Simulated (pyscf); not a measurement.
O=CH–OH (SMILES O=CO) + O (SMILES [O]) [triplet] → •O–CH=O (SMILES [O]C=O) + OH• (SMILES [OH]) (hydrogen abstraction; triplet surface; H–O broken, H–O formed). Optimised with ωB97X-D3(BJ)/def2-SVP in PySCF. Electronic energies in kJ/mol from the separated reactants, without zero-point energy.

```tsv
level	barrier	reaction energy
PBE/def2-TZVP	-39.9	+2.3
r²SCAN/def2-TZVP	…	…
B3LYP-D3(BJ)/def2-TZVP	…	+36.6
PBE0-D3(BJ)/def2-TZVP	13.7	+44.9
M06-2X/def2-TZVP	45.3	+68.7
ωB97M-D3(BJ)/def2-TZVP	40.5	+58.1
```

Complete the blanks.


- r²SCAN/def2-TZVP, barrier: -20.6
- r²SCAN/def2-TZVP, reaction energy: +18.6
- B3LYP-D3(BJ)/def2-TZVP, barrier: 8.3

On the product side the descent ends in a complex, 28.8 kJ/mol under the separated species and 12.0 kJ/mol under the saddle at ωB97X-D3(BJ)/def2-TZVP. At PBE, r²SCAN this geometry lies under the reactants; that is no barrier but a single point on another level's saddle, and doesn't tell where such a level's own saddle lies, if it has one. At B3LYP-D3(BJ), PBE0-D3(BJ), M06-2X, ωB97M-D3(BJ) the saddle lies under the separated products, which points to a path from their complex (located at ωB97X-D3(BJ) alone), and parting the products costs more than the saddle. At PBE, r²SCAN this geometry lies under the separated products as well as the separated reactants, so these single points give no barrier in either direction. This saddle turned up in a search for another step; its sides and bond changes are read from the two ends of the descent. •O–CH=O + OH• also meet on a surface of lower spin, which isn't treated here. •O–CH=O lies 63.0 kJ/mol over its isomer O=C•–OH (electronic energy, ωB97M-D3(BJ)/def2-TZVP). This is the saddle that the search found; another between the same sides may lie lower. The angle at the transferred H is 153°. Left out: the spin-orbit lowering of OH, O.
